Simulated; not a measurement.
Input:

```yaml
crystal:
  periodic: [false, false, false]
  atoms:
    - { symbol: C, position_ang: [-0.774107, 0.898265, -0.896772] }
    - { symbol: Al, position_ang: [0.597416, -0.348152, -0.24123] }
    - { symbol: "N", position_ang: [0.559845, -0.928209, 1.441985] }
    - { symbol: H, position_ang: [-1.444483, 0.404411, -1.60851] }
    - { symbol: H, position_ang: [-0.327921, 1.743528, -1.430431] }
    - { symbol: H, position_ang: [-1.39615, 1.304561, -0.094705] }
    - { symbol: H, position_ang: [1.771781, -0.886926, -1.156363] }
    - { symbol: H, position_ang: [1.22025, -1.565634, 1.83884] }
    - { symbol: H, position_ang: [-0.11803, -0.668144, 2.130085] }
basis:
  gaussian: { orbitals: def2-SVPD }
hamiltonian:
  xc: hf
neb:
  order_check: false
  images: 5
  f_tol: 0.05
  max_iterations: 60
  initial_path: idpp
  final_atoms:
    - { symbol: C, position_ang: [-0.78338423, 0.88835738, -0.89894187] }
    - { symbol: Al, position_ang: [0.45832362, -0.4999286, -0.27079198] }
    - { symbol: "N", position_ang: [0.68546705, -0.79015746, 1.47104768] }
    - { symbol: H, position_ang: [-0.24109199, 1.71544692, -1.37025581] }
    - { symbol: H, position_ang: [-1.38857947, 1.31440041, -0.09397622] }
    - { symbol: H, position_ang: [-1.46967874, 0.4990717, -1.65799203] }
    - { symbol: H, position_ang: [1.30259831, -1.40229627, -1.2606579] }
    - { symbol: H, position_ang: [1.3053537, -1.47286199, 1.8577554] }
    - { symbol: H, position_ang: [0.21959276, -0.29833207, 2.20671173] }
```

Launched with:

```bash
$ dft run input.yaml --threads 2 --pin off --max-ram 3072MiB --backend cpu --events-out ev --progress --plain --runs-dir out
```

Hardware: 2 threads of AMD EPYC 7571 (shared host).

Question: Roughly how long does this run take, and how much memory?

Answer: 78 s, with a peak of 0.24 GiB, for 5 band iterations.
